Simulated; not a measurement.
CS, SMILES `[C-]#[S+]` (charge 0, multiplicity 3).

Cartesian coordinates (Å):
```xyz
2

C      0.7839     0.0000     0.0000
S     -0.7839     0.0000     0.0000
```
Charge 0, spin multiplicity 3.

Frozen-core energies in 6-31g from the program at a geometry from B3LYP-D3(BJ)/def2-TZVP; the HF reference has <S^2> = 2.44 and the T1 diagnostic is 0.071.

```
level  energy (Ha)
-----  -----------
HF      -435.17309
MP2     -435.25539
CCSD    -435.28702
```

Estimate the energies of CCSD(T), CCSDT, CCSDT(Q) and full CI, and give each level's error against full CI.


| level | energy (Ha) | error against full CI (mHa) |
|---|---|---|
| MP2 | -435.25539 | 36.68 |
| CCSD | -435.28702 | 5.05 |
| CCSD(T) | -435.29030 | 1.77 |
| CCSDT | -435.29169 | 0.38 |
| CCSDT(Q) | -435.29215 | -0.09 |
| full CI | -435.29207 | 0.00 |
